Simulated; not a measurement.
Loss of H2O: C2H5NO → C2H3N + H2O

Species: C2H5NO (acetamide) `CC(N)=O`, singlet; C2H3N `C#CN`, singlet; H2O (water) `O`, singlet. 

Shapes, held fixed at every level: PBE0-D4/def2-TZVP. Flexible molecules stand in one conformer, not always the lowest. Programs: an electronic-structure code. The zero-point and thermal change to 298 K, harmonic and unscaled (PBE0-D4/def2-TZVP), is -13.5 kJ/mol.

```tsv
level	kind	ΔH(298 K) (kJ/mol)	less CCSD(T)/CBS estimate
HF/def2-SVP	Hartree–Fock	+273.4	+34.8
HF/def2-TZVPP	Hartree–Fock	+247.5	+8.9
PBE-D4/def2-TZVPP	GGA	+268.1	+29.5
BHLYP-D4/def2-TZVPP	global hybrid	+263.1	+24.5
wB97M-V/def2-TZVPP	range-separated hybrid	+256.8	+18.2
MP2/def2-TZVPP	perturbation theory	+241.6	+3.0
CCSD(T)/def2-SVP	coupled cluster or CI	+277.7	+39.1
CCSD(T)/CBS estimate	coupled cluster or CI	+238.6	0.0
```

The highest level, CCSD(T)/CBS estimate, gives ΔH(298 K) = +238.6 kJ/mol; the levels span +238.6 to +277.7. The column of differences is taken from that level and isn't an error. No measured value is set beside it here. The CBS estimate extrapolates MP2 from def2-TZVPP and def2-QZVPP and adds CCSD(T) − MP2 in the triple-zeta set, cores frozen.

Time and hardware: 18 of the runs behind this (inputs of 3 to 9 atoms) took 0.15 to 54 s of wall time each (median 1.1 s), on 2 to 4 threads of Arm Neoverse V1 (where recorded). Some hosts were shared, so the times are rough. The program was a development build.
